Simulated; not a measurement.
Born–Oppenheimer molecular dynamics of AlF$_{2}$ (3 atoms, charge 0, multiplicity 2). It goes on from the last frame of an earlier run, with new velocities.

Computed with an electronic-structure code, UKS PBE-D4/STO-3G.

| Quantity | Value |
| --- | --- |
| ensemble | NVT, Langevin thermostat |
| time step | 2 fs |
| steps asked | 166 |
| set temperature | 300 K |
| friction | 0.02 /fs |
| seed | 941257 |

Frames 10 fs apart, positions in Å.

Velocities at 0.0 fs (Å/ps):

```
F 4.40 -3.52 1.97
Al -2.14 1.22 -3.66
F -1.35 1.79 3.23
```

```xyz
3
Properties=species:S:1:pos:R:3 time_fs=0.0 energy_less_start_eV=0.000 T=200
F 0.466 -1.331 0.103
Al 0.458 0.330 0.290
F -0.931 0.938 -0.403
3
Properties=species:S:1:pos:R:3 time_fs=10.0 energy_less_start_eV=0.030 T=117
F 0.497 -1.348 0.099
Al 0.449 0.339 0.242
F -0.942 0.952 -0.383
3
Properties=species:S:1:pos:R:3 time_fs=20.0 energy_less_start_eV=0.025 T=137
F 0.513 -1.343 0.080
Al 0.466 0.312 0.207
F -0.956 0.975 -0.392
3
Properties=species:S:1:pos:R:3 time_fs=30.0 energy_less_start_eV=0.026 T=353
F 0.479 -1.338 0.040
Al 0.480 0.303 0.167
F -0.969 0.960 -0.413
3
Properties=species:S:1:pos:R:3 time_fs=40.0 energy_less_start_eV=0.007 T=285
F 0.423 -1.376 -0.016
Al 0.492 0.312 0.115
F -0.963 0.916 -0.414
3
Properties=species:S:1:pos:R:3 time_fs=50.0 energy_less_start_eV=0.008 T=216
F 0.393 -1.362 -0.059
Al 0.505 0.318 0.083
F -0.987 0.871 -0.437
3
Properties=species:S:1:pos:R:3 time_fs=60.0 energy_less_start_eV=0.020 T=285
F 0.354 -1.324 -0.090
Al 0.484 0.314 0.066
F -1.006 0.834 -0.486
3
Properties=species:S:1:pos:R:3 time_fs=70.0 energy_less_start_eV=0.029 T=416
F 0.315 -1.353 -0.119
Al 0.437 0.322 0.054
F -1.027 0.806 -0.552
3
Properties=species:S:1:pos:R:3 time_fs=80.0 energy_less_start_eV=0.023 T=406
F 0.299 -1.362 -0.151
Al 0.376 0.314 0.043
F -1.098 0.800 -0.616
3
Properties=species:S:1:pos:R:3 time_fs=90.0 energy_less_start_eV=0.058 T=199
F 0.290 -1.351 -0.155
Al 0.333 0.314 0.026
F -1.181 0.797 -0.656
3
Properties=species:S:1:pos:R:3 time_fs=100.0 energy_less_start_eV=0.005 T=461
F 0.293 -1.320 -0.134
Al 0.278 0.335 -0.023
F -1.200 0.782 -0.682
3
Properties=species:S:1:pos:R:3 time_fs=110.0 energy_less_start_eV=0.044 T=256
F 0.281 -1.309 -0.104
Al 0.210 0.367 -0.062
F -1.220 0.749 -0.718
```

Of the whole run (332 fs, mean temperature of the second half 269 K): The mean temperature of the second half is 10 % below the set value. A run of 0.33 ps of so small a system gives no equilibrium averages. Limits of this set-up: minimal basis.

Time of the run: 2.9 min on 1 thread of Arm Neoverse N1, on a shared host, peak memory 0.1 GiB.
